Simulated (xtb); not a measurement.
F₂, charge -1, doublet, at the geometry of the source list (a state made from the parent by changing its charge; the spin is typed, not shown lowest); GFN2-xTB with ALPB(benzene) in xtb.

xtb was given this input:
```
$ xtb mol.xyz --gfn 2 --chrg -1 --uhf 1 --alpb benzene --json

# file mol.xyz
2

F      0.70100000     0.00000000     0.00000000
F     -0.70100000     0.00000000     0.00000000
```

It wrote (shortened):

```
   ID    Z sym.   atoms
    1    9 F      1, 2

           -------------------------------------------------
          |                Calculation Setup                |
           -------------------------------------------------

           -------------------------------------------------
          |                 G F N 2 - x T B                 |
           -------------------------------------------------

      * Solvation model:               ALPB
        Solvent                        benzene
        Parameter file                 internal GFN2-xTB/ALPB
        Dielectric constant                7.0000E+00
        Reference state                gsolv [1 M gas/solution]
        Free energy shift                  4.6744E-03 Eh       2.9333E+00 kcal/mol
        Temperature                        2.9815E+02 K
        Density                            8.6700E-01 kg/L
        Solvent mass                       7.8110E+01 g/mol
        Interaction kernel             P16
        Born radius scaling (c1)           1.6914E+00
        Born radii integrator          GBOBC
        Born offset                        0.0000E+00 a0       0.0000E+00 AA
        H-bond correction              false
        Ion screening                  false
        Surface tension                    1.0000E-05 Eh       1.5569E+01 dyn/cm
        Grid points                               230 per atom

          ...................................................
          :                      SETUP                      :
          :.................................................:
          :  # basis functions                   8          :
          :  # atomic orbitals                   8          :
          :  # shells                            4          :
          :  # electrons                        15          :
          :  max. iterations                   250          :
          :  Hamiltonian                  GFN2-xTB          :
          :  restarted?                      false          :
          :  GBSA solvation                   true          :
          :  PC potential                    false          :
          :  electronic temp.          300.0000000     K    :
          :  accuracy                    1.0000000          :
          :  -> integral cutoff          0.2500000E+02      :
          :  -> integral neglect         0.1000000E-07      :
          :  -> SCF convergence          0.1000000E-05 Eh   :
          :  -> wf. convergence          0.1000000E-03 e    :
          :  Broyden damping             0.4000000          :
          :  net charge                         -1          :
          :  unpaired electrons                  1          :
          ...................................................

 iter      E             dE          RMSdq      gap      omega  full diag
   1     -9.5841950 -0.958419E+01  0.724E+00    0.00       0.0  T
   2     -9.5845423 -0.347324E-03  0.429E+00    0.00       1.0  T
   3     -9.5847511 -0.208806E-03  0.176E-01    0.00       1.0  T
   4     -9.5847522 -0.111967E-05  0.315E-02    0.00       2.2  T
   5     -9.5847522 -0.291415E-07  0.105E-04    0.00     671.3  T
   6     -9.5847522 -0.136779E-12  0.511E-05    0.00    1384.3  T

   *** convergence criteria satisfied after 6 iterations ***

         :::::::::::::::::::::::::::::::::::::::::::::::::::::
         ::                     SUMMARY                     ::
         :::::::::::::::::::::::::::::::::::::::::::::::::::::
         :: total energy              -9.584209250094 Eh    ::
         :: total w/o Gsasa/hb        -9.587307821899 Eh    ::
         :: gradient norm              0.546653032522 Eh/a0 ::
         :: HOMO-LUMO gap              0.000000000000 eV    ::
         ::.................................................::
         :: SCC energy                -9.584752233230 Eh    ::
         :: -> isotropic ES            0.230423385059 Eh    ::
         :: -> anisotropic ES         -0.010685531528 Eh    ::
         :: -> anisotropic XC         -0.015030374630 Eh    ::
         :: -> dispersion             -0.000210913065 Eh    ::
         :: -> Gsolv                  -0.105060534640 Eh    ::
         ::    -> Gelec               -0.108159106444 Eh    ::
         ::    -> Gsasa               -0.001575876822 Eh    ::
         ::    -> Ghb                  0.000000000000 Eh    ::
         ::    -> Gshift               0.004674448626 Eh    ::
         :: repulsion energy           0.000542983136 Eh    ::
         :: add. restraining           0.000000000000 Eh    ::
         :: total charge              -1.000000000000 e     ::
         :::::::::::::::::::::::::::::::::::::::::::::::::::::

           -------------------------------------------------
          |                Property Printout                |
           -------------------------------------------------

    * Orbital Energies and Occupations

         #    Occupation            Energy/Eh            Energy/eV
      -------------------------------------------------------------
         1        2.0000           -0.6744909             -18.3538
         2        2.0000           -0.6217570             -16.9189
         3        2.0000           -0.4030786             -10.9683
         4        2.0000           -0.3784802             -10.2990
         5        2.0000           -0.3784802             -10.2990
         6        2.0000           -0.3283247              -8.9342
         7        2.0000           -0.3283247              -8.9342
         8        1.0000           -0.1568762              -4.2688 (HOMO)
      -------------------------------------------------------------
                  HL-Gap            0.1568762 Eh            4.2688 eV
             Fermi-level           -0.1213002 Eh           -3.3007 eV

     #   Z          covCN         q      C6AA      α(0)
     1   9 F        0.952    -0.500    14.840     4.552
     2   9 F        0.952    -0.500    14.840     4.552

 Mol. C6AA /au·bohr⁶  :         59.359348
 Mol. C8AA /au·bohr⁸  :       1015.712644
 Mol. α(0) /au        :          9.103398

Wiberg/Mayer (AO) data.
largest (>0.10) Wiberg bond orders for each atom

 ---------------------------------------------------------------------------
     #   Z sym  total        # sym  WBO       # sym  WBO       # sym  WBO
 ---------------------------------------------------------------------------
     1   9 F    0.500 --     2 F    0.500
     2   9 F    0.500 --     1 F    0.500
 ---------------------------------------------------------------------------

Topologies differ in total number of bonds
Writing topology from bond orders to xtbtopo.mol

molecular dipole:
                 x           y           z       tot (Debye)
 q only:       -0.000       0.000       0.000
   full:       -0.000      -0.000      -0.000       0.000
molecular quadrupole (traceless):
                xx          xy          yy          xz          yz          zz
 q only:       -1.755       0.000       0.877       0.000       0.000       0.877
  q+dip:       -3.250      -0.000       1.625      -0.000       0.000       1.625
   full:       -2.277      -0.000       1.138      -0.000       0.000       1.138

           -------------------------------------------------
          | TOTAL ENERGY               -9.584209250094 Eh   |
          | GRADIENT NORM               0.546653032522 Eh/α |
          | HOMO-LUMO GAP               4.268819339902 eV   |
           -------------------------------------------------

normal termination of xtb
```
